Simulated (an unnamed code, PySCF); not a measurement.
Wanted: the gas-phase enthalpy of formation of C[SiH]1CCCC1 at 298 K. Reaction (SMILES): C[SiH]1CCCC1 [1-methylsilolane] + 4 C (CH4) + 2 [SiH4] (SiH4) -> 3 CC (C2H6) + 3 C[SiH3]; bond separation energy.

Geometries: B3LYP-D3(BJ)/def2-TZVP minima from the unnamed code, one conformer each, not searched for the lowest. Correlated levels leave the core frozen unless marked. Open shells are spin-unrestricted. Spin-orbit coupling is left out. Non-relativistic. CBS marks a two-point X^-3 extrapolation of the correlation energy; Hartree-Fock from the larger set. [CCSD(T)-MP2]/basis is that difference in the basis named. Thermal terms are rigid-rotor harmonic-oscillator values from B3LYP-D3(BJ) frequencies (unnamed code or PySCF) at 298.15 K and 1 atm. 1 Eh = 627.5095 kcal/mol. PBE is always shown; the other two functionals were drawn at random. The atomisation route leaves out scalar relativity and anharmonic zero-point terms, the atoms' spin-orbit terms, and in the frozen-core level the core correlation. Atomic data: G2/97 table in ASE, which holds older values for B and Si.

Tabulated enthalpies of formation of the partners: C (CH4) -17.8 kcal/mol, ATcT 1.112; CC (C2H6) -20.0 kcal/mol, ATcT 1.112; C[SiH3] -7.0 kcal/mol, G2/97 table; [SiH4] (SiH4) 8.2 kcal/mol, G2/97 table. G2/97 and CRC values are older and not checked against later work.

```csv
level,computed ΔH of the reaction (kcal/mol),ΔHf by atomisation and measured atoms (kcal/mol)
PBE/def2-TZVPD (unnamed code),-1.5,-37.3
B3LYP-D3(BJ)/def2-TZVPD (unnamed code + dftd3),-0.5,-24.1
wB97X-V/def2-TZVPD (unnamed code),-0.5,-28.1
"RI-MP2/CBS(cc-pV(T+d)Z,cc-pV(Q+d)Z)+[CCSD(T)-MP2]/cc-pV(T+d)Z (unnamed code)",0.7,-25.0
```

Problem. Derive ΔHf from the reaction at each level, and compare how far the levels part by the two routes.

Solution. 
The partners sum to -26.2 kcal/mol (products minus other reactants), so ΔHf = (-26.2 - ΔH):
- PBE/def2-TZVPD: -24.7
- B3LYP-D3(BJ)/def2-TZVPD: -25.7
- wB97X-V/def2-TZVPD: -25.7
- RI-MP2/CBS(cc-pV(T+d)Z,cc-pV(Q+d)Z)+[CCSD(T)-MP2]/cc-pV(T+d)Z: -26.9
All levels span 2.2 kcal/mol by the reaction and 13.2 by atomisation; without PBE they span 1.2 and 4.0. The target has no sound value in the tables used.
